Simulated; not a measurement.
Rock-salt PbTe: smallest direct gap on the k points sampled by level of theory

No measured value is used here.

```tsv
level (code)	value (eV)
BLYP	0.83
PBE0	1.65
Hartree–Fock	___
G0W0@PBE	1.07 ± 0.006
```

Problem. Fill in the missing entries.

Solution. 
- Hartree–Fock, value (eV): 5.26

Computed values are for a static lattice. Spin–orbit coupling is included only where a level's name says +SOC; with heavier elements it mostly lowers gaps and can invert bands.  A ± on a computed value is a rough bar: the spread of its extrapolation, a floor set from checks against published values, or a statistical error. G0W0@PBE: filled d or f shells below the valence bands can shift G0W0 gaps through exchange with them, which wasn't tested here. Values are at the measured cell. Cutoffs and k meshes differ between the levels. The program's density-functional and Hartree–Fock values are scalar-relativistic unless marked +SOC, with PAW data made under PBE.
